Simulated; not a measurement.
Worked example: C4H9Cl + C2H4S → C4H10S + C2H3Cl

Species: C4H9Cl (1-chlorobutane) `CCCCCl`, singlet; C2H4S `C=CS`, singlet; C4H10S `CCCCS`, singlet; C2H3Cl `C=CCl`, singlet. The partners trade Cl for SH; both sit on C, so the bond types are kept.

Shapes, held fixed at every level: PBE0-D4/def2-TZVP. Flexible molecules stand in one conformer, not always the lowest. Programs: an electronic-structure code. Electronic energies: no zero-point or thermal term.

At CCSD(T)/CBS estimate; 1 Eh = 2625.50 kJ/mol:

```
species  energy (Eh)
 C4H9Cl  -617.418858
  C2H4S  -476.255414
 C4H10S  -556.013317
 C2H3Cl  -537.658231
```

Task: Work out ΔE of the reaction at this level.

Result: 
1. Products less reactants: (-556.013317) + (-537.658231) − [(-617.418858) + (-476.255414)] = 0.002724 Eh = +7.2 kJ/mol.

Other levels give +6.2 (CCSD/def2-TZVPP) to +9.8 kJ/mol (r2SCAN-D4/def2-TZVPP). No measured value is set beside it here. The CBS estimate extrapolates MP2 from def2-TZVPP and def2-QZVPP and adds CCSD(T) − MP2 in the triple-zeta set, cores frozen.

Time and hardware: 27 of the runs behind this (inputs of 6 to 15 atoms) took 0.55 s to 18 min of wall time each (median 3.3 s), on 2 to 4 threads of various AMD EPYC, Arm Neoverse and Intel Xeon processors. The hosts were shared, so the times are rough. The program was a development build.
